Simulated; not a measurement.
## Reading a saddle point

A first-order saddle point of CH5FSi, closed shell, PBE0-D4/def2-TZVP, with one imaginary mode of 1070i cm⁻¹:

Si1  (-0.920, -0.104, -0.216)
C2  (0.819, -0.632, 0.236)
H3  (-1.197, 1.066, -1.413)
F4  (-0.640, 1.800, -0.774)
H5  (-1.563, 0.122, 1.123)
H6  (1.459, -0.757, -0.638)
H7  (0.772, -1.589, 0.768)
H8  (1.271, 0.096, 0.915)
(Å)

Computed with an electronic-structure code (basis: def2-TZVPP and def2-QZVPP); correlated methods freeze the cores. Extrapolation: Hartree–Fock as exp(−7.88 √X), correlation as X^−2.97.

Which contacts change along the imaginary mode, and what lies on either side? (Judge from chemistry; the calculation decides.)

Computed: The step is CH₄Si ([CH3][SiH]) + HF → CH₅FSi ([CH3][SiH2][F]), with the molecules in contact on both sides. Shortening one way: Si1–H3, Si1–F4; lengthening the same way: H3–F4.
```
  pair  one side (Å)  saddle (Å)  other side (Å)
Si1–H3          2.52        1.70            1.48
Si1–F4          2.33        2.00            1.60
 H3–F4          0.93        1.12            2.49
```

Which side is lower, and how far does the saddle lie above each? (Judge from chemistry; the value comes from the calculation.)

Computed: The side with Si1–H3, Si1–F4 short is lower by 84.46 kcal/mol; the saddle lies 93.69 kcal/mol above it and 9.23 kcal/mol above the other (CCSD(T) at an estimated basis limit (MP2 extrapolated from triple and quadruple zeta, plus CCSD(T) − MP2 in triple zeta); electronic energies).

T1 diagnostic: at most 0.015. The restricted Hartree–Fock reference is unstable towards an unrestricted one at one or more of these structures.

Losses and insertions of silylenes and their heavier kin drive the gas-phase chemistry of silicon and germanium vapour deposition.

Labels in which every atom is bracketed show which atoms are joined, not bond orders.

For scale, one of the runs: CCSD(T)/def2-TZVPP, 174 basis functions, launched by `dft run in.yaml --threads 2 --pin off --events-out ev --progress --plain --max-ram 4352MiB`. The run took 34 s on 2 CPU threads of an Arm Neoverse V1 (shared host), with 1.5 GiB of host memory at its peak.
